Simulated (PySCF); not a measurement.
## XPS shifts beside NMR shieldings

Species: C₄H₇S (charge -1).
Atom-mapped SMILES: `[CH2:1]=[C:2]([CH3:3])[CH2:4][S-:5]`

Structure used (PBE0-D3(BJ)/def2-SVP), in Å, numbered top down from 1:
```xyz
12
C4H7S angstrom
C     -0.2932    1.7124   -0.2282
C     -0.1791    0.3960    0.0143
C     -1.3518   -0.5319   -0.0857
C      1.1271   -0.2602    0.3777
S      1.6256   -1.5372   -0.8238
H     -1.2452    2.1609   -0.5371
H      0.5775    2.3746   -0.1644
H     -1.0252   -1.3843   -0.7069
H     -2.2452   -0.0459   -0.5092
H     -1.6080   -0.9336    0.9127
H      1.8913    0.5367    0.4790
H      1.0056   -0.6932    1.3974
```

Binding energies: delta-SCF UKS SCAN, pcX-2 on the ionised atom, pcseg-1 elsewhere, spin-free X2C (PySCF 2.14.0). Shieldings: GIAO PBE0/pcSseg-1, non-relativistic, same geometry.

```json
{"atom": "C1", "C 1s (eV)": "285.34"}
{"atom": "C3", "C 1s (eV)": "286.30"}
{"atom": "C4", "C 1s (eV)": "285.83"}
```

Q: What are the absolute isotropic shieldings of these atoms?

A: 
```json
{"atom": "C1", "environment": "terminal =CH2 carbon", "C 1s (eV)": "285.34", "isotropic shielding (ppm)": "87.0"}
{"atom": "C4", "environment": "sp3 carbon bound to sulfur", "C 1s (eV)": "285.83", "isotropic shielding (ppm)": "135.7"}
{"atom": "C3", "environment": "allylic carbon", "C 1s (eV)": "286.30", "isotropic shielding (ppm)": "159.4"}
```

Q: Among the listed atoms, is the one with the highest binding energy also the least shielded?

A: No. The highest binding energy is at C3 (286.30 eV, shielding 159.4 ppm), the lowest shielding at C1 (87.0 ppm, 285.34 eV).

By binding energy: C1 < C4 < C3. By shielding: C1 < C4 < C3.

The species carries charge -1, so core ionisation leaves a neutral species. The basis sets have no added diffuse functions. One conformer (not necessarily the lowest) at the PBE0-D3(BJ)/def2-SVP geometry, without solvent, vibrations or thermal averaging.

Timing: of two timed runs behind this (inputs of 12 atoms), the shorter took 11 s of wall time and the longer 50 s, on one thread (processor not recorded). Among them: PBE0/pcSseg-1 NMR shielding, 11 s.
